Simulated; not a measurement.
Born–Oppenheimer molecular dynamics of CH$_{5}$BO (8 atoms, charge 0, multiplicity 1). It starts at the highest image of a converged band. Of that band: The profile has 2 maxima (images 1, 4) with wells between them (image 2): this band takes more than one step, which may be the mechanism or a detour left from its start path. Neighbouring images differ by up to 3.9 eV, so the band resolves the path poorly. A vibrational analysis at the climbing image gives one clearly imaginary mode, 1260i cm⁻¹: a first-order saddle point.

Theory: RKS PBE-D4/def2-SVP.

| Item | Value |
| --- | --- |
| ensemble | NVE (velocity Verlet) |
| time step | 0.5 fs |
| steps asked | 200 |
| starting velocities drawn for | 300 K |
| seed | 11508 |

First frame:

```xyz
8
Properties=species:S:1:pos:R:3
B 0.164 -0.424 -0.375
C 0.964 -0.015 1.502
H 0.250 -0.622 2.090
H 2.009 -0.199 1.818
H 0.720 1.064 1.522
H 1.293 -0.568 0.132
O -1.078 0.011 -0.108
H -1.645 -0.095 -0.893
```

Problem. How far do the bonds stretch over the last three quarters of this one trajectory? (Pairs bonded in most of those frames.)

Solution. 
```csv
bond,mean (Å),spread (Å),shortest,longest
B1–O7,1.310,0.026,1.27,1.36
C2–H3,1.108,0.026,1.06,1.16
C2–H4,1.110,0.029,1.05,1.17
C2–H5,1.108,0.022,1.06,1.16
C2–H6,1.150,0.108,0.97,1.35
O7–H8,0.979,0.025,0.94,1.02
```

Mean temperature of the second half: 1479 K. The conserved energy stayed within 0.68 meV per atom of its start (net change -0.037 meV per atom), so the integration is sound. The kinetic energy rose, since the run started high on the potential surface and went downhill. It ends in pieces (BHO + CH4), so much of that is their flight and rotation, not heat. A run of 0.1 ps of so small a system gives no equilibrium averages. The orbitals stay closed-shell, which can raise the energy where a bond breaks towards radicals; this wasn't checked here.

Time of the run: 4.2 min on 1 thread of Arm Neoverse V1, with other jobs on the host, peak memory 0.1 GiB.
